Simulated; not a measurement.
Input:

Input:
```yaml
crystal:
  periodic: [false, false, false]
  atoms:
    - {symbol: O, position_ang: [0.05439398, -0.02953613, -0.55051679]}
    - {symbol: O, position_ang: [-0.04600061, 0.07084777, 0.53929239]}
basis:
  gaussian:
    orbitals: def2-TZVP
hamiltonian:
  xc: b3lyp
  dispersion: d3bj
total_charge: 1
magnetization: {spin_polarized: true, initial_magnetization: 1}
relax: {f_tol: 0.002, max_steps: 150}
```

Problem. What final total energy does it print?

Solution. -149.93021 Eh (B3LYP-D3(BJ)/def2-TZVP). The basis has 62 functions.
